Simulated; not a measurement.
Two spin states of SiH, each at its own minimum; 2S+1 = 2, 4 were tried, and the measured ground state has 2.

Each state is the lowest solution found for its spin in def2 and cc sets.

Correlated levels freeze the cores.

Codes used: unnamed code (Gaussian basis) for Hartree–Fock, density functionals and correlated methods.

The comparison value is 38.06 kcal/mol (CCSD(T)/def2-TZVPP). It is a level with limits of its own, not the exact answer.

Task: Order these levels by how close they come to the comparison value for the energy of the multiplicity-4 state above the multiplicity-2 state, closest first: CCSD/def2-TZVPP, PBE/def2-TZVPP, wB97X-V/def2-TZVPP, PBE0/def2-TZVPP. Give each level's value less the comparison value.

Result: CCSD/def2-TZVPP (-0.10 kcal/mol), PBE/def2-TZVPP (-0.98 kcal/mol), PBE0/def2-TZVPP (-1.92 kcal/mol), wB97X-V/def2-TZVPP (6.05 kcal/mol)

The program is a quantum-chemistry and plane-wave code.
